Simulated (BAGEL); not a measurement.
# C3H6N+ (SMILES CC#[N+]C): HF/6-31G(d) (density fitting with qzvpp-jkfit, spherical functions)

Aim: the vertical ionisation energy of C3H6N+ at HF/6-31G* (density fitting with qzvpp-jkfit, spherical functions), from 2 runs. 

The results are computed with BAGEL 1.2.2.

4 further runs of the same task are left out: 4 that didn't finish.

## (1) The structure to begin with

The species is C3H6N+ (10 atoms), meant as a singlet with charge +1. As SMILES, `CC#[N+]C`. The coordinates come from a GFN2-xTB relaxation.

Bond lengths: C1–C2 1.401 Å, C2–N3 1.150 Å, N3–C4 1.376 Å, C1–H5 1.093 Å, C1–H6 1.093 Å, C1–H7 1.093 Å, C4–H8 1.092 Å, C4–H9 1.092 Å, C4–H10 1.092 Å. Some angles: C1–C2–N3 179.9°, C2–N3–C4 179.9°, C2–C1–H5 110.0°, C2–C1–H6 110.1°, C2–C1–H7 110.1°, N3–C4–H8 109.4°, N3–C4–H9 109.4°, N3–C4–H10 109.4°, H5–C1–H6 108.9°, H5–C1–H7 108.9°.

## (2) The energy at HF/6-31G(d) (density fitting with qzvpp-jkfit, spherical functions)

calc.json reads:

```json
{ "bagel": [

{
  "title": "molecule",
  "basis": "6-31gs.json",
  "df_basis": "qzvpp-jkfit",
  "angstrom": true,
  "geometry": [
    { "atom": "C", "xyz": [   -1.008160,    1.286860,   -1.085310 ] },
    { "atom": "C", "xyz": [   -0.287050,    0.369890,   -0.309760 ] },
    { "atom": "N", "xyz": [    0.304250,   -0.383890,    0.326100 ] },
    { "atom": "C", "xyz": [    1.009190,   -1.288210,    1.086560 ] },
    { "atom": "H", "xyz": [   -1.698200,    0.756270,   -1.747040 ] },
    { "atom": "H", "xyz": [   -1.582250,    1.955880,   -0.438830 ] },
    { "atom": "H", "xyz": [   -0.323740,    1.884100,   -1.693690 ] },
    { "atom": "H", "xyz": [    1.347370,   -2.110460,    0.452290 ] },
    { "atom": "H", "xyz": [    1.873880,   -0.792050,    1.532500 ] },
    { "atom": "H", "xyz": [    0.364690,   -1.678390,    1.877170 ] }
  ]
},
{
  "title": "hf",
  "charge": 1
},
{
  "title": "print",
  "file": "orbitals.molden",
  "orbitals": true
}

]}
```

The basis set 6-31G* is read from a file made from the Basis Set Exchange's data (not shown).

The run is started by

```sh
$ BAGEL_NUM_THREADS=1 BAGEL calc.json > calc.out
```

Output:

```text
* using 1 threads per process

  ===============================================================
  ===============================================================

  *** Geometry ***

  { "atom" : "C", "xyz" : [     -1.905146,      2.431813,     -2.050939 ] },
  { "atom" : "C", "xyz" : [     -0.542446,      0.698991,     -0.585362 ] },
  { "atom" : "N", "xyz" : [      0.574949,     -0.725447,      0.616240 ] },
  { "atom" : "C", "xyz" : [      1.907093,     -2.434364,      2.053301 ] },
  { "atom" : "H", "xyz" : [     -3.209133,      1.429143,     -3.301427 ] },
  { "atom" : "H", "xyz" : [     -2.990019,      3.696078,     -0.829269 ] },
  { "atom" : "H", "xyz" : [     -0.611780,      3.560433,     -3.200610 ] },
  { "atom" : "H", "xyz" : [      2.546160,     -3.988191,      0.854704 ] },
  { "atom" : "H", "xyz" : [      3.541120,     -1.496758,      2.896005 ] },
  { "atom" : "H", "xyz" : [      0.689164,     -3.171697,      3.547337 ] },

  Number of auxiliary basis functions:      410

  Since a DF basis is specified, we compute 2- and 3-index integrals:
    o Being stored without compression. Storage requirement is 0.015 GB

  Number of basis functions:       68
  Number of electrons      :       31

    * METHOD: MOLECULE                             0.15

  *** RHF ***

  === Nuclear Repulsion ===
   111.5261633814

      * DIIS with orbital gradients will be used.

  === RHF iteration (6-31gs.json) ===
      0       -171.17686166          0.01699431           0.03
      1       -171.24756872          0.01230347           0.03
      2       -171.28203227          0.00270769           0.03
      3       -171.28452738          0.00030352           0.03
      4       -171.28456956          0.00009275           0.03
      5       -171.28457465          0.00001984           0.03
      6       -171.28457485          0.00000371           0.03
      7       -171.28457486          0.00000112           0.03
      8       -171.28457486          0.00000022           0.03
      9       -171.28457486          0.00000009           0.03
     10       -171.28457486          0.00000003           0.03
     11       -171.28457486          0.00000001           0.03
    * SCF iteration converged.

    * Permanent dipole moment:
           (    0.172081,    -0.217320,     0.184414) a.u.

    * METHOD: HF                                   0.43

    * METHOD: PRINT                                0.01

  ===============================================================
```

Run time: 0.72 s. Hardware: 1 thread of Arm Neoverse V1, shared host.

## (3) Doublet [C3H6N]2+ at the same level

calc.json reads:

```json
{ "bagel" : [

{
  "title" : "molecule",
  "basis" : "6-31gs.json",
  "df_basis" : "qzvpp-jkfit",
  "angstrom" : true,
  "geometry" : [
    { "atom" : "C", "xyz" : [   -1.008160,    1.286860,   -1.085310 ] },
    { "atom" : "C", "xyz" : [   -0.287050,    0.369890,   -0.309760 ] },
    { "atom" : "N", "xyz" : [    0.304250,   -0.383890,    0.326100 ] },
    { "atom" : "C", "xyz" : [    1.009190,   -1.288210,    1.086560 ] },
    { "atom" : "H", "xyz" : [   -1.698200,    0.756270,   -1.747040 ] },
    { "atom" : "H", "xyz" : [   -1.582250,    1.955880,   -0.438830 ] },
    { "atom" : "H", "xyz" : [   -0.323740,    1.884100,   -1.693690 ] },
    { "atom" : "H", "xyz" : [    1.347370,   -2.110460,    0.452290 ] },
    { "atom" : "H", "xyz" : [    1.873880,   -0.792050,    1.532500 ] },
    { "atom" : "H", "xyz" : [    0.364690,   -1.678390,    1.877170 ] }
  ]
},
{
  "title" : "uhf",
  "charge" : 2,
  "nopen" : 1
},
{
  "title" : "print",
  "file" : "orbitals.molden",
  "orbitals" : true
}

]}
```

The basis set 6-31G* is read from a file made from the Basis Set Exchange's data (not shown).

The run is started by

```sh
$ BAGEL_NUM_THREADS=1 BAGEL calc.json > calc.out
```

Output:

```text
* using 1 threads per process

  ===============================================================
  ===============================================================

  *** Geometry ***

  { "atom" : "C", "xyz" : [     -1.905146,      2.431813,     -2.050939 ] },
  { "atom" : "C", "xyz" : [     -0.542446,      0.698991,     -0.585362 ] },
  { "atom" : "N", "xyz" : [      0.574949,     -0.725447,      0.616240 ] },
  { "atom" : "C", "xyz" : [      1.907093,     -2.434364,      2.053301 ] },
  { "atom" : "H", "xyz" : [     -3.209133,      1.429143,     -3.301427 ] },
  { "atom" : "H", "xyz" : [     -2.990019,      3.696078,     -0.829269 ] },
  { "atom" : "H", "xyz" : [     -0.611780,      3.560433,     -3.200610 ] },
  { "atom" : "H", "xyz" : [      2.546160,     -3.988191,      0.854704 ] },
  { "atom" : "H", "xyz" : [      3.541120,     -1.496758,      2.896005 ] },
  { "atom" : "H", "xyz" : [      0.689164,     -3.171697,      3.547337 ] },

  Number of auxiliary basis functions:      410

  Since a DF basis is specified, we compute 2- and 3-index integrals:
    o Being stored without compression. Storage requirement is 0.015 GB

  Number of basis functions:       68
  Number of electrons      :       31

    * METHOD: MOLECULE                             0.15

  *** Open-shell HF ***

  === Nuclear Repulsion ===
   111.5261633814

      * DIIS with orbital gradients will be used.

  === UHF iteration (6-31gs.json) ===
      0       -170.52381979          0.03032642           0.05
      1       -170.61571486          0.01324864           0.06
      2       -170.62595452          0.00826799           0.06
      3       -170.63069861          0.00177881           0.06
      4       -170.63154828          0.00085188           0.06
      5       -170.63191053          0.00068468           0.06
      6       -170.63240954          0.00038765           0.06
      7       -170.63262566          0.00027903           0.06
      8       -170.63274394          0.00015868           0.06
      9       -170.63280016          0.00007561           0.06
     10       -170.63281035          0.00003644           0.06
     11       -170.63281385          0.00002154           0.06
     12       -170.63281584          0.00001209           0.06
     13       -170.63281665          0.00000833           0.06
     14       -170.63281729          0.00000556           0.06
     15       -170.63281764          0.00000385           0.05
     16       -170.63281779          0.00000292           0.05
     17       -170.63281786          0.00000229           0.06
     18       -170.63281792          0.00000145           0.06
     19       -170.63281793          0.00000089           0.06
     20       -170.63281793          0.00000075           0.05
     21       -170.63281793          0.00000069           0.05
     22       -170.63281794          0.00000063           0.05
     23       -170.63281794          0.00000061           0.06
     24       -170.63281794          0.00000060           0.05
     25       -170.63281794          0.00000060           0.05
     26       -170.63281794          0.00000059           0.06
     27       -170.63281794          0.00000059           0.05
     28       -170.63281794          0.00000059           0.06
     29       -170.63281794          0.00000059           0.05
     30       -170.63281794          0.00000059           0.05
     31       -170.63281795          0.00000059           0.06
     32       -170.63281796          0.00000058           0.06
     33       -170.63281797          0.00000058           0.05
     34       -170.63281801          0.00000057           0.06
     35       -170.63281805          0.00000055           0.05
     36       -170.63281807          0.00000055           0.05
     37       -170.63281807          0.00000053           0.05
     38       -170.63281831          0.00000576           0.05
     39       -170.63281817          0.00000082           0.05
     40       -170.63281824          0.00000186           0.06
     41       -170.63281825          0.00000178           0.06
     42       -170.63281826          0.00000075           0.06
     43       -170.63281825          0.00000061           0.06
     44       -170.63281833          0.00000157           0.05
     45       -170.63281828          0.00000051           0.06
     46       -170.63281833          0.00000052           0.06
     47       -170.63281834          0.00000047           0.06
     48       -170.63281835          0.00000031           0.06
     49       -170.63281837          0.00000031           0.06
     50       -170.63281837          0.00000029           0.06
     51       -170.63281840          0.00000033           0.06
     52       -170.63281842          0.00000043           0.06
     53       -170.63281843          0.00000022           0.06
     54       -170.63281845          0.00000023           0.06
     55       -170.63281846          0.00000025           0.06
     56       -170.63281846          0.00000037           0.06
     57       -170.63281846          0.00000112           0.06
     58       -170.63281846          0.00000029           0.05
     59       -170.63281847          0.00000013           0.06
     60       -170.63281847          0.00000008           0.05
     61       -170.63281847          0.00000006           0.06
     62       -170.63281847          0.00000005           0.06
     63       -170.63281847          0.00000005           0.06
     64       -170.63281847          0.00000013           0.06
     65       -170.63281847          0.00000009           0.05
     66       -170.63281847          0.00000005           0.06
     67       -170.63281847          0.00000005           0.06
     68       -170.63281847          0.00000009           0.06
     69       -170.63281847          0.00000005           0.06
     70       -170.63281847          0.00000002           0.06
     71       -170.63281847          0.00000000           0.05
    * SCF iteration converged.

    * S^2 (UHF) is 0.7668

    * Permanent dipole moment:
           (   -0.040825,    -0.041818,     0.029035) a.u.

    * METHOD: UHF                                  4.14

    * METHOD: PRINT                                0.01

  ===============================================================
```

Run time: 4.5 s. Hardware: 1 thread of Arm Neoverse V1, shared host.

## (4) Outcome

Level: HF/6-31G* (density fitting with qzvpp-jkfit, spherical functions).

| quantity | value |
| --- | --- |
| singlet C3H6N+: total energy | -171.28457 Eh |
| singlet C3H6N+: HOMO energy | -18.86 eV |
| singlet C3H6N+: LUMO energy | -1.66 eV |
| singlet C3H6N+: HOMO–LUMO gap | 17.20 eV |
| doublet [C3H6N]2+: total energy | -170.63282 Eh |
| doublet [C3H6N]2+: ⟨S²⟩ | 0.767 |
| vertical ionisation energy (to the doublet dication) | 17.735 eV |

What this shows: Removing an electron at fixed nuclei costs 17.74 eV (409 kcal/mol). The negative HOMO energy of the first species, 18.86 eV, lies 1.12 eV above that difference.
